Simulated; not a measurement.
Relaxing RbSn

All numbers below come from DFT PBE, scalar-relativistic, plane waves, PAW. Cutoff 420 eV, Γ-centred k mesh, Gaussian smearing, no spin polarisation in the final step.

RbSn was placed on the nickel arsenide structure type (P6_3/mmc, No. 194), with Rb in place of Ni, Sn in place of As, at a guessed volume.

```xyz
4
Lattice="4.6339 0.0000 0.0000 -2.3170 4.0131 0.0000 0.0000 0.0000 6.6199" Properties=species:S:1:pos:R:3 pbc="T T T"
Rb    0.0000    0.0000    0.0000
Rb    0.0000    0.0000    3.3099
Sn    0.0000    2.6754    1.6550
Sn    2.3170    1.3377    4.9649
```

Cell and atoms relax at zero pressure; the relaxation can't lower the symmetry of the start. After a coarse first stage the cell is made exact in the group found at 0.06 Å.

Energies over the elements count from the elements' standard structures at the same level, with no empirical corrections.

(1) Which crystal results?

(2) What are its volume, energy, density and gap?

## Answers

(1) It keeps P6_3/mmc (No. 194). The result has the nickel arsenide (Rb on Ni sites) structure. Conventional cell: a = 5.772 Å, c = 6.800 Å. Around Rb lie 2 Rb at 3.40 Å and 6 Sn at 3.74 Å; Sn has 6 Rb at 3.74 Å.

Space group P6_3/mmc (No. 194). a = 5.772 Å, b = 5.772 Å, c = 6.800 Å, α = 90.00°, β = 90.00°, γ = 120.00°
```
atom site symmetry x y z
  Rb    2a      -3m.  0.0000  0.0000  0.0000
  Sn    2c      -6m2  0.3333  0.6667  0.2500
```

(2) The volume per atom is 49.06 Å³. The density is 3.46 g/cm³, the energy over the elements is 0.59 eV/atom and the gap on the 12×12×8 mesh is 0 eV (a metal).

The final run used a 12×12×8 mesh on its 4-atom cell and 0.10 eV smearing. For metals, differences of a few meV/atom aren't resolved. Symmetry constrained the relaxation, so the result can be a saddle point.

Cost: 3 runs of about 2.9 core-minutes in all, on Arm Neoverse V2 (shared hosts).